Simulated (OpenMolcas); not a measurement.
# CN− (cyanide): a chain of runs

Aim: a single-point energy (UHF/STO-3G), then a single-point energy (CASSCF(4,4)/STO-3G), then a single-point energy (CASPT2(4,4)/STO-3G), then the energy (SC-NEVPT2(4,4)/STO-3G), then the energy (MRCI(4,4)/STO-3G) of CN− (cyanide). 

The calculation is run with OpenMolcas 26.06.

3 further runs of the same task are left out: 1 for a known fault of the program, 2 set aside as unsound or not needed.

## Step 1: Starting point

The species is CN− (2 atoms), meant as a singlet with charge -1. As SMILES, `[C-]#N`. The C1–N2 distance was set to 1.462 Å, away from the relaxed value.

Bond lengths: C1–N2 1.462 Å.

## Step 2: The energy at UHF/STO-3G (run 1)

step1.inp

```
* CN Hartree-Fock
>>> EXPORT MOLCAS_PRINT=2

&GATEWAY
  BasLib = $CurrDir
  Coord
  2
  angstrom
  C        0.749527      -0.242543       0.385938
  N       -0.499700       0.161700      -0.257300
  Basis = STO-3G
  Group = NoSym

&SEWARD

&SCF
  UHF
  Charge = -1
  Scramble = 0.25
  PrOrbitals = 1 1
```

The basis set STO-3G is read from a file made from the Basis Set Exchange's data (not shown).

The run is started by

```sh
$ export MOLCAS_MEM=1860
$ pymolcas step1.inp > step1.log
```

The program printed:

```text
--- Start Module: gateway ---
[...]
--- Stop Module: gateway /rc=_RC_ALL_IS_WELL_ ---
--- Start Module: seward ---
[...]
      Basis functions           10
--- Stop Module: seward /rc=_RC_ALL_IS_WELL_ ---
--- Start Module: scf ---
[...]
       Convergence after  27 Iterations
[...]
::    Total SCF energy                                -90.8567152731
[...]
      Total spin, S                                     0.7416552587
[...]
      Total electronic charge=   14.000000
      Total            charge=   -1.000000
[...]
      Dipole Moment (debye):
      Origin of the operator (angstrom)=    0.0768   -0.0249    0.0395
                   X= -1.0885E+00               Y=  3.5225E-01               Z= -5.6050E-01           Total=  1.2740E+00
      Center of Charge (angstrom)
[...]
--- Stop Module: scf /rc=_RC_ALL_IS_WELL_ ---
[...]
```

It took 2 s on 1 thread of Arm Neoverse V1, shared host; peak memory 0.37 GiB.

## Step 3: A single-point energy at CASSCF(4,4)/STO-3G (run 2)

step2.input

```
* CN CASSCF

&GATEWAY
  BasLib=$CurrDir
  Coord
  2
  angstrom
  C        0.749527      -0.242543       0.385938
  N       -0.499700       0.161700      -0.257300
  Basis=STO-3G
  Group=NoSym

&SEWARD

&RASSCF
  FileOrb=$CurrDir/step1.UnaOrb
  Spin=1
  Nactel=4 0 0
  Inactive=5
  Ras2=4
  OrbListing=Nothing
```

The basis set STO-3G is read from a file made from the Basis Set Exchange's data (not shown).

The run is started by

```sh
$ export MOLCAS_MEM=1860
$ pymolcas step2.input > step2.log
```

The program printed:

```text
--- Start Module: gateway ---
[...]
--- Stop Module: gateway /rc=_RC_ALL_IS_WELL_ ---
--- Start Module: seward ---
[...]
      Basis functions           10
--- Stop Module: seward /rc=_RC_ALL_IS_WELL_ ---
--- Start Module: rasscf ---
[...]
      Number of active orbitals                  4
[...]
      Spin quantum number                      0.0
[...]
      Active orbitals                            4
[...]
      Number of CSFs                            20
[...]
      Number of root(s) required                 1
[...]
      Convergence after 19 iterations
[...]
      printout of CI-coefficients larger than  0.05 for root  1
      energy=     -90.938572
      conf/sym  1111     Coeff  Weight
             1  2200  -0.91821 0.84311
             6  2020   0.22253 0.04952
            10  udud  -0.19206 0.03689
            14  0202   0.22253 0.04952
            15  uudd  -0.08929 0.00797
            20  0022  -0.09661 0.00933
      Natural orbitals and occupation numbers for root  1
      sym 1:   1.833316   1.833316   0.166684   0.166684
      ************************************************************************************************************************
      *                                                    Final results                                                     *
[...]
::    RASSCF root number  1 Total energy:    -90.93857207
[...]
      Total electronic charge=   14.000000
      Total            charge=   -1.000000
[...]
      Dipole Moment (debye):
      Origin of the operator (angstrom)=    0.0768   -0.0249    0.0395
                   X= -7.3016E-01               Y=  2.3628E-01               Z= -3.7597E-01           Total=  8.5458E-01
      Center of Charge (angstrom)
[...]
--- Stop Module: rasscf /rc=_RC_ALL_IS_WELL_ ---
[...]
```

Run time: 1.8 s. Hardware: 1 thread of Arm Neoverse V1, shared host; peak memory 0.37 GiB.

## Step 4: A single-point energy at CASPT2(4,4)/STO-3G (run 3)

step3.inp

```
&GATEWAY
BASLIB=$CurrDir
COORD
2
angstrom
C        0.749527      -0.242543       0.385938
N       -0.499700       0.161700      -0.257300
BASIS=STO-3G
GROUP=NoSym
&SEWARD
&RASSCF
FILEORB=$CurrDir/step2.RasOrb
SPIN=1
NACTEL=4 0 0
INACTIVE=5
RAS2=4
ORBLISTING=Nothing
&CASPT2
IMAGINARY=0.1
FROZEN=2
```

The basis set STO-3G is read from a file made from the Basis Set Exchange's data (not shown).

The run is started by

```sh
$ export MOLCAS_MEM=1860
$ pymolcas step3.inp > step3.log
```

The program printed:

```text
--- Start Module: gateway ---

                                              &GATEWAY

                       available to each process: 1.9 GB of memory, 1 thread

 Basis Set     1 Label: C.STO-3G
 Basis set is read from library:.
 basistype.tbl is not found

 Basis Set     2 Label: N.STO-3G
 Basis set is read from library:.
 basistype.tbl is not found

++    Symmetry information:
      ---------------------

                    Character Table for C1

                             E
                    a        1  x, y, xy, Rz, z, xz, Ry, yz, Rx, I
--

++    Basis set information:
      ----------------------

      Basis set label: C.STO-3G.........

      Electronic valence basis set:
      ------------------
      Associated Effective Charge   6.000000 au
      Associated Actual Charge      6.000000 au
      Nuclear Model: Point charge

      Shell  nPrim  nBasis  Cartesian Spherical Contaminant
         s       6       2        X
         p       3       1        X

      Basis set label: N.STO-3G.........

[... 72 lines left out ...]
      Nuclear repulsion energy =   15.20104434
[... 77 lines left out ...]
      Convergence after  4 iterations
[... 10 lines left out ...]
      printout of CI-coefficients larger than  0.05 for root  1
[... 1 line left out ...]
      conf/sym  1111     Coeff  Weight
[... 11 lines left out ...]
      *                                                    Final results                                                     *
[... 6 lines left out ...]
      RASSCF energy for state  1                    -90.93857208
[... 12 lines left out ...]
::    RASSCF root number  1 Total energy:    -90.93857208
[... 29 lines left out ...]
      Dipole Moment (debye):
[... 15 lines left out ...]
      Spin density orbitals for root   1 are written to the SPDORB.1 file
[... 52 lines left out ...]
      Imaginary shift                            0.10
[... 3 lines left out ...]
--------------------------------------------------------------------------------
 Estimated memory requirements:
  POLY3 :                   250840
  RHS:                      252592
  SIGMA :                   250768
  PRPCTL:                        0
 Available workspace:    232490338

++ CASPT2 computation for group   1

********************************************************************************
 Multi-State initialization phase begins for group   1
--------------------------------------------------------------------------------
********************************************************************************
 Compute H0 matrices for state    1
--------------------------------------------------------------------------------
--------------------------------------------------------------------------------
 H0 matrices have been computed.

********************************************************************************
  CASPT2 EQUATION SOLUTION
--------------------------------------------------------------------------------
 Invalid disk address                    -8
 I/O error in DaFile_checkarg
 Unit =                    45

--- Stop Module: caspt2 /rc=-6 ---

.########################.
.# Non-zero return code #.
.########################.

    Timing: Wall=1.39 User=1.05 System=0.32
```

Wall time 1.6 s (1 thread of Arm Neoverse V1, shared host); peak memory 0.37 GiB.

The program stopped with an error.

## Step 5: A single-point energy at SC-NEVPT2(4,4)/STO-3G (run 4)

step4.inp

```
>>> EXPORT MOLCAS_PRINT=2
&GATEWAY
BasLib=$CurrDir
Coord
2
angstrom
C        0.749527      -0.242543       0.385938
N       -0.499700       0.161700      -0.257300
Basis=STO-3G
Group=NoSym
&SEWARD
&RASSCF
FileOrb=$CurrDir/step2.RasOrb
Spin=1
Nactel=4 0 0
Inactive=5
Ras2=4
OrbListing=Nothing
&CASPT2
SC-NEVPT2
Frozen=2
```

The basis set STO-3G is read from a file made from the Basis Set Exchange's data (not shown).

The run is started by

```sh
$ export MOLCAS_MEM=1860
$ pymolcas step4.inp > step4.log
```

The program printed:

```text
--- Start Module: gateway ---
[...]
--- Stop Module: gateway /rc=_RC_ALL_IS_WELL_ ---
[...]
      Basis functions           10
[...]
--- Start Module: rasscf ---
[...]
      Number of active orbitals                  4
[...]
      Spin quantum number                      0.0
[...]
      Active orbitals                            4
[...]
      Number of CSFs                            20
[...]
      Number of root(s) required                 1
[...]
      Convergence after  4 iterations
[...]
      printout of CI-coefficients larger than  0.05 for root  1
      energy=     -90.938572
      conf/sym  1111     Coeff  Weight
             1  2200  -0.91821 0.84311
             6  2020   0.22252 0.04952
            10  udud  -0.19206 0.03689
            14  0202   0.22252 0.04952
            15  uudd  -0.08930 0.00797
            20  0022  -0.09660 0.00933
      Natural orbitals and occupation numbers for root  1
      sym 1:   1.833322   1.833322   0.166678   0.166678
      ************************************************************************************************************************
      *                                                    Final results                                                     *
[...]
::    RASSCF root number  1 Total energy:    -90.93857208
[...]
      Total electronic charge=   14.000000
      Total            charge=   -1.000000
[...]
      Dipole Moment (debye):
      Origin of the operator (angstrom)=    0.0768   -0.0249    0.0395
                   X= -7.3019E-01               Y=  2.3629E-01               Z= -3.7598E-01           Total=  8.5462E-01
      Center of Charge (angstrom)
[...]
--- Stop Module: rasscf /rc=_RC_ALL_IS_WELL_ ---
--- Start Module: caspt2 ---
[...]
 ###    WARNING: User changed nr of frozen orbitals.                         ###
 ###############################################################################
[...]
      E2 (Variational):          -0.0539764087
[...]
      E2 (Variational):          -0.0536758580
      Total energy:             -90.9922479335
[...]
      Reference weight:           0.97333
[...]
::    SC-NEVPT2 Root  1     Total energy:    -90.99224793
[...]
--- Stop Module: caspt2 /rc=_RC_ALL_IS_WELL_ ---
[...]
```

It took 1.6 s on 1 thread of Arm Neoverse V1, shared host; peak memory 0.37 GiB.

## Step 6: The energy at MRCI(4,4)/STO-3G (run 5)

step5.input

```
* CN MRCI

&gateway
  baslib=$CurrDir
  coord
  2
  angstrom
  C        0.749527      -0.242543       0.385938
  N       -0.499700       0.161700      -0.257300
  basis=STO-3G
  group=NoSym

&seward

&rasscf
  fileorb=$CurrDir/step2.RasOrb
  spin=1
  nactel=4 0 0
  inactive=5
  ras2=4
  orblisting=Nothing

&motra
  lumorb
  frozen=2

&guga
  electrons=10
  spin=1
  inactive=3
  active=4
  ciall=1

&mrci
  sdci
```

The basis set STO-3G is read from a file made from the Basis Set Exchange's data (not shown).

The run is started by

```sh
$ export MOLCAS_MEM=1860
$ pymolcas step5.input > step5.log
```

The program printed:

```text
--- Start Module: gateway ---
[...]
--- Stop Module: gateway /rc=_RC_ALL_IS_WELL_ ---
[...]
      Basis functions           10
[...]
      Number of active orbitals                  4
[...]
      Spin quantum number                      0.0
[...]
      Active orbitals                            4
[...]
      Number of CSFs                            20
[...]
      Number of root(s) required                 1
[...]
      Convergence after  4 iterations
[...]
      printout of CI-coefficients larger than  0.05 for root  1
      energy=     -90.938572
      conf/sym  1111     Coeff  Weight
             1  2200  -0.91821 0.84311
             6  2020   0.22252 0.04952
            10  udud  -0.19206 0.03689
            14  0202   0.22252 0.04952
            15  uudd  -0.08930 0.00797
            20  0022  -0.09660 0.00933
      Natural orbitals and occupation numbers for root  1
      sym 1:   1.833322   1.833322   0.166678   0.166678
      ************************************************************************************************************************
      *                                                    Final results                                                     *
[...]
::    RASSCF root number  1 Total energy:    -90.93857208
[...]
      Dipole Moment (debye):
      Origin of the operator (angstrom)=    0.0768   -0.0249    0.0395
                   X= -7.3019E-01               Y=  2.3629E-01               Z= -3.7598E-01           Total=  8.5462E-01
      Center of Charge (angstrom)
[...]
      *** WARNING: Default frozen orbitals is overwritten by user input.
      *** Default values:   2
[...]
--- Start Module: guga ---
[...]
--- Stop Module: guga /rc=_RC_ALL_IS_WELL_ ---
--- Start Module: mrci ---
[...]
       (But an ACPF correction will be computed)
       USE THE DEFAULT ACPF G-VALUE GFAC=  0.20000000000000001
[...]
                      CI ENERGY:   -91.00742161
[...]
                ACPF CORRECTION:    -0.00260804
[...]
      Total electronic charge=   14.000000
      Total            charge=   -1.000000
[...]
     ACPF CORRECTION:     -0.00260804
[...]
  CI State   1     Total energy:    -91.00742161     QDav:     -0.00329121     QACPF:     -0.00260804
[...]
--- Stop Module: mrci /rc=_RC_ALL_IS_WELL_ ---
[...]
```

Run time: 1.8 s. Hardware: 1 thread of Arm Neoverse V1, shared host; peak memory 0.37 GiB.

## Step 7: Outcome

| quantity | value |
| --- | --- |
| run 1, UHF/STO-3G: total energy | -90.85672 Eh |
| run 1, UHF/STO-3G: HOMO energy | 2.86 eV |
| run 1, UHF/STO-3G: LUMO energy | 20.46 eV |
| run 1, UHF/STO-3G: HOMO–LUMO gap (to an unbound level, set by the basis) | 17.60 eV |
| run 1, UHF/STO-3G: ⟨S²⟩ | 1.292 |
| run 2, CASSCF(4,4)/STO-3G: total energy | -90.93857 Eh |
| run 4, SC-NEVPT2(4,4)/STO-3G: total energy | -90.99225 Eh |
| run 5, MRCI(4,4)/STO-3G: total energy | -91.00742 Eh |
| run 3, CASPT2(4,4)/STO-3G | no result (crashed) |

What this shows: ⟨S²⟩ (run 1, UHF/STO-3G) is 1.29 where a pure singlet has 0.00: the reference is spin-contaminated. The HOMO (run 1, UHF/STO-3G) lies at positive energy, 2.86 eV: the electron is unbound at this level or held by a compact basis; values depend on the basis. 1 of the 5 runs did not end normally.
